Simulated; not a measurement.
The input, for the program:

```yaml
crystal:
  periodic: [false, false, false]
  atoms:
    - {symbol: Si, position_ang: [0.000000, 0.000000, 0.000000]}
    - {symbol: Ga, position_ang: [0.000000, 0.000000, 2.418100]}
basis:
  gaussian: {orbitals: 6-31G}
magnetization: {spin_polarized: false, initial_magnetization: 3}
correlation: {active_space: {window: {electrons: 5, orbitals: 8}, fixed_orbitals: true}}
accuracy: high
output: {forces: true}
```

```sh
$ dft run in.yaml --threads 1 --pin off --events-out ev --progress --plain --max-ram 2393MiB
```

Output:

```
676 factors; integrals over basis functions are off by at most 5.7e-9 eV
mean field evaluation 1: about -60184.9943 eV, gradient 4.0e0 eV
mean field evaluation 2: about -60185.0267 eV, gradient 4.1e0 eV
mean field evaluation 4: about -60185.3239 eV, gradient 1.3e0 eV
mean field evaluation 8: about -60185.3861 eV, gradient 2.3e-1 eV
mean field evaluation 16: about -60185.3896 eV, gradient 2.8e-8 eV
mean field -60185.38963808 eV, -2211.7722740770 hartree, gradient 2.3e-8 eV, S^2 3.750000; 0 other end points of the search recorded, 0 dependent functions left out
reference -60185.38963808 eV, -2211.7722740770 hartree; 24, 21 occupied and 18, 21 virtual orbitals, 676 factors
state -60185.91173103 eV, -2211.7914606390 hartree
the calculation of the forces begins
Total energy: -60185.91173103 eV, -2211.7914606390 hartree
Atom 0 at     0.000000     0.000000     0.000000 Å, force    -0.000000     0.000000    -0.952811 eV/Å
Atom 1 at     0.000000     0.000000     2.418100 Å, force     0.000000    -0.000000     0.952811 eV/Å
Dipole moment:     0.000000     0.000000     0.365322 e Å
```

Natural occupations: 1.9439 1.0184 0.9853 0.9853 0.0291 0.0291 0.0064 0.0026.

Forces (eV/Å):
```
Si   0.000  0.000 -0.953
Ga   0.000  0.000  0.953
```

Ran on 1 thread of Arm Neoverse V1, shared host: 1.9 s wall, 0.11 GiB peak host memory.
